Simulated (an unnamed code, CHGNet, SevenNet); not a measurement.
## Se (R-3, No. 148): properties by level of theory

```json
[
 {"level (code)": "CHGNet 0.3.0", "lattice constant a (Å)": "13.182", "c axis length (Å)": "5.570"},
 {"level (code)": "SevenNet-0", "lattice constant a (Å)": "…", "c axis length (Å)": "…"},
 {"level (code)": "SevenNet-l3i5", "lattice constant a (Å)": "…", "c axis length (Å)": "6.722"},
 {"level (code)": "LDA (unnamed code)", "lattice constant a (Å)": "10.600", "c axis length (Å)": "4.376"},
 {"level (code)": "PBE-D3(BJ) (unnamed code)", "lattice constant a (Å)": "10.855", "c axis length (Å)": "4.440"}
]
```

### Question
Fill in the missing entries.

### Answer

- SevenNet-0, lattice constant a (Å): 12.117
- SevenNet-0, c axis length (Å): 4.999
- SevenNet-l3i5, lattice constant a (Å): 10.590

Caveats: the crystal is held together by weak forces between Se₆ rings, and the three machine-learned potentials were trained on PBE and PBE+U data without a dispersion term (CHGNet, SevenNet); LDA has no dispersion term either, though it tends to give short spacings of layers, chains or molecules (LDA); the cell has another shape than the first-principles one, perhaps another minimum in the same group (SevenNet-l3i5); the cell moved over 20 % in volume from its start (CHGNet 0.3.0). The unnamed code's density-functional and Hartree–Fock values are scalar-relativistic unless marked +SOC, with PAW data made under PBE.

The computed numbers hold no vibrational or temperature effects.

The unnamed code is an electronic-structure program.
